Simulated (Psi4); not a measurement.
# HF/def2-SVPD run of P4 (SMILES P12P3P1P23), part 2 of 2

Psi4 1.11. The steps go on from the part before.

### Step 3. The doublet cation, same level

p4.xyz

```xyz
4
P4
P     -0.724800    -0.100000     1.119400
P      1.294900     0.109800     0.315700
P     -0.185000    -1.091700    -0.749800
P     -0.385100     1.081900    -0.685200
```

calc.py

```python
import psi4

psi4.set_memory(1600000000)
psi4.set_num_threads(1)
psi4.set_output_file('p4.out', False)

with open('p4.xyz') as f:
    atoms = ''.join(f.readlines()[2:])
molecule = psi4.geometry('1 2\n' + atoms + 'symmetry c1\nno_reorient\nno_com')

psi4.set_options({
    'basis': 'def2-SVPD',
    'reference': 'uhf',
    'puream': True,
    'e_convergence': 1e-09,
    'd_convergence': 1e-08,
    'scf_type': 'pk',
    'maxiter': 100,
})

energy_value = psi4.gradient('hf', molecule=molecule)
print('gradient / Eh bohr^-1')
print(energy_value.np.round(6))
```

Started as:

```sh
$ python calc.py
```

p4.out:

```text
Psi4 1.11 release

gradient() will perform analytic gradient computation.

   => Loading Basis Set <=

    Name: DEF2-SVPD
    Role: ORBITAL
    Keyword: BASIS

         ---------------------------------------------------------
                                   SCF
                              UHF Reference
                        1 Threads,   1525 MiB Core
         ---------------------------------------------------------

  ==> Geometry <==

    Molecular point group: c1
    Full point group: C1

    Geometry (in Angstrom), charge = 1, multiplicity = 2:

       Center              X                  Y                   Z               Mass
    ------------   -----------------  -----------------  -----------------  -----------------
         P           -0.724800000000    -0.100000000000     1.119400000000    30.973761998420
         P            1.294900000000     0.109800000000     0.315700000000    30.973761998420
         P           -0.185000000000    -1.091700000000    -0.749800000000    30.973761998420
         P           -0.385100000000     1.081900000000    -0.685200000000    30.973761998420

  Running in c1 symmetry.

  Rotational constants: A =      0.11413  B =      0.11412  C =      0.11412 [cm^-1]
  Rotational constants: A =   3421.49232  B =   3421.34429  C =   3421.28712 [MHz]
  Nuclear repulsion =  327.132424195368571

  Charge       = 1
  Multiplicity = 2
  Electrons    = 59
  Nalpha       = 30
  Nbeta        = 29

  ==> Algorithm <==

  SCF Algorithm Type is PK.
  DIIS enabled.
  MOM disabled.
  Fractional occupation disabled.
  Guess Type is SAD.
  Energy threshold   = 1.00e-09
  Density threshold  = 1.00e-08
  Integral threshold = 1.00e-12

  ==> Primary Basis <==

  Basis Set: DEF2-SVPD
    Blend: DEF2-SVPD
    Number of shells: 40
    Number of basis functions: 96
    Number of Cartesian functions: 104
    Spherical Harmonics?: true
    Max angular momentum: 2

  ==> Integral Setup <==

  Using in-core PK algorithm.
   Calculation information:
      Number of atoms:                   4
      Number of AO shells:              40
      Number of primitives:             80
      Number of atomic orbitals:       104
      Number of basis functions:        96

      Integral cutoff                 1.00e-12
      Number of threads:                 1

  Performing in-core PK
  Using 21682992 doubles for integral storage.
  We computed 312145 shell quartets total.
  Whereas there are 336610 unique shell quartets.

  ==> DiskJK: Disk-Based J/K Matrices <==

    J tasked:                  Yes
    K tasked:                  Yes
    wK tasked:                  No
    Memory [MiB]:             1144
    Schwarz Cutoff:          1E-12

  Minimum eigenvalue in the overlap matrix is 1.4830269317E-03.
  Reciprocal condition number of the overlap matrix is 2.0257599664E-04.
    Using symmetric orthogonalization.

  ==> Pre-Iterations <==

  SCF Guess: Superposition of Atomic Densities via on-the-fly atomic UHF (no occupation information).

   -------------------------
    Irrep   Nso     Nmo
   -------------------------
     A         96      96
   -------------------------
    Total      96      96
   -------------------------

  ==> Iterations <==

                        Total Energy        Delta E     RMS |[F,P]|

   @UHF iter SAD: -1362.60132016040893   -1.36260e+03   0.00000e+00
   @UHF iter   1: -1362.16866937895111    4.32651e-01   2.68180e-03 ADIIS/DIIS
   @UHF iter   2: -1362.21982554064653   -5.11562e-02   1.24956e-03 ADIIS/DIIS
   @UHF iter   3: -1362.22926658727761   -9.44105e-03   2.36147e-04 ADIIS/DIIS
   @UHF iter   4: -1362.23027624711108   -1.00966e-03   8.66039e-05 DIIS
   @UHF iter   5: -1362.23048734763483   -2.11101e-04   3.76087e-05 DIIS
   @UHF iter   6: -1362.23054403291144   -5.66853e-05   2.20248e-05 DIIS
   @UHF iter   7: -1362.23057164263810   -2.76097e-05   1.10047e-05 DIIS
   @UHF iter   8: -1362.23057972941888   -8.08678e-06   5.08571e-06 DIIS
   @UHF iter   9: -1362.23058109723797   -1.36782e-06   3.09122e-06 DIIS
[... 24 lines of further cycles ...]
   @UHF iter  34: -1362.23059813981740   -2.78305e-10   7.42825e-08 DIIS
   @UHF iter  35: -1362.23059814055910   -7.41693e-10   4.86664e-08 DIIS
   @UHF iter  36: -1362.23059814132785   -7.68750e-10   9.19438e-08 DIIS
   @UHF iter  37: -1362.23059814172734   -3.99496e-10   3.46500e-08 DIIS
   @UHF iter  38: -1362.23059814179283   -6.54836e-11   5.27000e-08 DIIS
   @UHF iter  39: -1362.23059814158091    2.11912e-10   2.95245e-08 DIIS
   @UHF iter  40: -1362.23059814174576   -1.64846e-10   1.59465e-08 DIIS
   @UHF iter  41: -1362.23059814191879   -1.73031e-10   1.33325e-08 DIIS
   @UHF iter  42: -1362.23059814212934   -2.10548e-10   1.01471e-08 DIIS
   @UHF iter  43: -1362.23059814218823   -5.88898e-11   6.85513e-09 DIIS
  Energy and wave function converged.

  ==> Post-Iterations <==

   @Spin Contamination Metric:   2.724439064E-02
   @S^2 Expected:                7.500000000E-01
   @S^2 Observed:                7.772443906E-01
   @S   Expected:                5.000000000E-01
   @S   Observed:                5.000000000E-01

    Orbital Energies [Eh]
    ---------------------

    Alpha Occupied:

       1A    -80.190434     2A    -80.190411     3A    -80.190393
       4A    -80.190384     5A     -7.757770     6A     -7.757430
       7A     -7.757416     8A     -7.757404     9A     -5.657305
      10A     -5.657244    11A     -5.657143    12A     -5.657113
      13A     -5.653100    14A     -5.652428    15A     -5.652414
      16A     -5.652390    17A     -5.651012    18A     -5.650919
      19A     -5.650894    20A     -5.650766    21A     -1.317247
      22A     -0.975777    23A     -0.954774    24A     -0.954724
      25A     -0.685484    26A     -0.620109    27A     -0.620094
      28A     -0.619489    29A     -0.616264    30A     -0.584777

    Alpha Virtual:

      31A     -0.121143    32A     -0.121101    33A     -0.108715
      34A     -0.107884    35A     -0.100623    36A     -0.100601
      37A     -0.020078    38A      0.011773    39A      0.014804
      40A      0.022916    41A      0.022932    42A      0.067753
      43A      0.071231    44A      0.071240    45A      0.075686
      46A      0.086168    47A      0.123509    48A      0.125178
      49A      0.125192    50A      0.196543    51A      0.196559
      52A      0.200738    53A      0.201428    54A      0.201907
      55A      0.219693    56A      0.223140    57A      0.223155
      58A      0.229698    59A      0.229707    60A      0.234363
      61A      0.473147    62A      0.552962    63A      0.558296
      64A      0.564785    65A      0.567557    66A      0.573083
      67A      0.573098    68A      0.585668    69A      0.585696
      70A      0.585719    71A      0.687689    72A      0.687708
      73A      0.689568    74A      0.770459    75A      0.771984
      76A      0.788055    77A      0.791288    78A      0.791309
      79A      0.794015    80A      0.794030    81A      0.796615
      82A      0.856581    83A      0.859735    84A      0.859753
      85A      0.874841    86A      0.874881    87A      0.882378
      88A      0.886529    89A      0.899098    90A      1.134318
      91A      1.134363    92A      1.143080    93A      1.288127
      94A      1.382407    95A      1.393288    96A      1.393308

    Beta Occupied:

       1A    -80.188589     2A    -80.188566     3A    -80.188550
       4A    -80.188542     5A     -7.755581     6A     -7.755281
       7A     -7.755258     8A     -7.755232     9A     -5.653074
      10A     -5.652452    11A     -5.652401    12A     -5.652379
      13A     -5.650933    14A     -5.650862    15A     -5.650841
      16A     -5.650713    17A     -5.646649    18A     -5.646551
      19A     -5.646507    20A     -5.646489    21A     -1.293592
      22A     -0.929973    23A     -0.929933    24A     -0.905931
      25A     -0.677974    26A     -0.608973    27A     -0.608926
      28A     -0.593168    29A     -0.575626

    Beta Virtual:

      30A     -0.298835    31A     -0.111194    32A     -0.098326
      33A     -0.098309    34A     -0.092225    35A     -0.080971
      36A     -0.080922    37A     -0.019155    38A      0.016927
      39A      0.032958    40A      0.032977    41A      0.040632
      42A      0.071535    43A      0.071541    44A      0.074024
      45A      0.087173    46A      0.093789    47A      0.128995
      48A      0.129011    49A      0.137041    50A      0.201242
      51A      0.207457    52A      0.207469    53A      0.208734
      54A      0.209002    55A      0.223787    56A      0.224590
      57A      0.224599    58A      0.237161    59A      0.237166
      60A      0.237255    61A      0.477362    62A      0.561737
      63A      0.571477    64A      0.577321    65A      0.578780
      66A      0.578806    67A      0.583623    68A      0.592318
      69A      0.592328    70A      0.593778    71A      0.698940
      72A      0.700627    73A      0.700645    74A      0.782678
      75A      0.788732    76A      0.794255    77A      0.794269
      78A      0.800429    79A      0.806833    80A      0.810781
      81A      0.810796    82A      0.863918    83A      0.863934
      84A      0.865510    85A      0.888607    86A      0.893257
      87A      0.893273    88A      0.900710    89A      0.901795
      90A      1.142611    91A      1.142644    92A      1.144641
      93A      1.290343    94A      1.391092    95A      1.395474
      96A      1.395482

    Final Occupation by Irrep:
              A
    DOCC [    29 ]
    SOCC [     1 ]
    NA   [    30 ]
    NB   [    29 ]

  @UHF Final Energy: -1362.23059814218823

   => Energetics <=

    Nuclear Repulsion Energy =            327.1324241953685714
    One-Electron Energy =               -2524.4433891831022265
    Two-Electron Energy =                 835.0803668455454272
    Total Energy =                      -1362.2305981421882279

  UHF NO Occupations:
  HONO-2 :   28  A 1.9964064
  HONO-1 :   29  A 1.9962734
  HONO-0 :   30  A 1.0000000
  LUNO+0 :   31  A 0.0037266
  LUNO+1 :   32  A 0.0035936
  LUNO+2 :   33  A 0.0035802
  LUNO+3 :   34  A 0.0011270

Computation Completed

Properties will be evaluated at   0.000000,   0.000000,   0.000000 [a0]

Properties computed using the SCF density matrix

 Multipole Moments:

 ------------------------------------------------------------------------------------
     Multipole            Electronic (a.u.)      Nuclear  (a.u.)        Total (a.u.)
 ------------------------------------------------------------------------------------

 L = 1.  Multiply by 2.5417464519 to convert [e a0] to [Debye]
 Dipole X            :          0.0000479           -0.0000000            0.0000479
 Dipole Y            :          0.0000458            0.0000000            0.0000458
 Dipole Z            :         -0.0027900            0.0028346            0.0000446
 Magnitude           :                                                    0.0000799

 ------------------------------------------------------------------------------------

	total time  =          9 seconds =       0.15 minutes

         ------------------------------------------------------------
                                   SCF GRAD
         ------------------------------------------------------------

  ==> Geometry <==

    Molecular point group: c1
    Full point group: C1

    Geometry (in Angstrom), charge = 1, multiplicity = 2:

       Center              X                  Y                   Z               Mass
    ------------   -----------------  -----------------  -----------------  -----------------
         P           -0.724800000000    -0.100000000000     1.119400000000    30.973761998420
         P            1.294900000000     0.109800000000     0.315700000000    30.973761998420
         P           -0.185000000000    -1.091700000000    -0.749800000000    30.973761998420
         P           -0.385100000000     1.081900000000    -0.685200000000    30.973761998420

  Nuclear repulsion =  327.132424195368571

  ==> Basis Set <==

  Basis Set: DEF2-SVPD
    Blend: DEF2-SVPD
    Number of shells: 40
    Number of basis functions: 96
    Number of Cartesian functions: 104
    Spherical Harmonics?: true
    Max angular momentum: 2

  ==> DirectJKGrad: Integral-Direct SCF Gradients <==

    Gradient:                    1
    J tasked:                  Yes
    K tasked:                  Yes
    wK tasked:                  No
    Integrals threads:           1
    Schwarz Cutoff:          1E-12

  -Total Gradient:
     Atom            X                  Y                   Z
    ------   -----------------  -----------------  -----------------
       1       -0.000465558769    -0.036263414372    -0.034310810840
       2       -0.023372446467     0.035858078801    -0.025701029790
       3       -0.023167419990     0.005333427150     0.043904586414
       4        0.047005425227    -0.004928091570     0.016107254219

	total time  =         13 seconds =       0.22 minutes
```

On the terminal:

```text
gradient / Eh bohr^-1
[[-0.000466 -0.036263 -0.034311]
 [-0.023372  0.035858 -0.025701]
 [-0.023167  0.005333  0.043905]
 [ 0.047005 -0.004928  0.016107]]
```

It took 25 s on 1 thread of Intel Xeon at 2.50GHz (Skylake/Cascade Lake), shared host; peak memory 0.35 GiB.

### Step 4. Summary of results

The summary covers parts 1 to 2.

At HF/def2-SVPD:

| quantity | value |
| --- | --- |
| singlet P4: total energy | -1362.55848 Eh |
| singlet P4: dipole moment | 0.00 D |
| singlet P4: HOMO energy | -9.76 eV |
| singlet P4: LUMO energy | 2.41 eV |
| singlet P4: HOMO–LUMO gap | 12.17 eV |
| singlet P4: largest force on an atom | 0.300 eV/Å |
| doublet cation: total energy | -1362.23060 Eh |
| doublet cation: HOMO energy (highest over α and β) | -15.66 eV |
| doublet cation: LUMO energy (lowest over α and β) | -8.13 eV |
| doublet cation: ⟨S²⟩ | 0.777 |
| doublet cation: largest force on an atom | 2.568 eV/Å |
| vertical ionisation energy (to the doublet cation) | 8.922 eV |

In words: Removing an electron at fixed nuclei costs 8.92 eV (206 kcal/mol). The largest force (singlet P4) is 0.30 eV/Å: the shape isn't a stationary point for this species at this level. The negative HOMO energy of the first species, 9.76 eV, lies 0.84 eV above that difference.
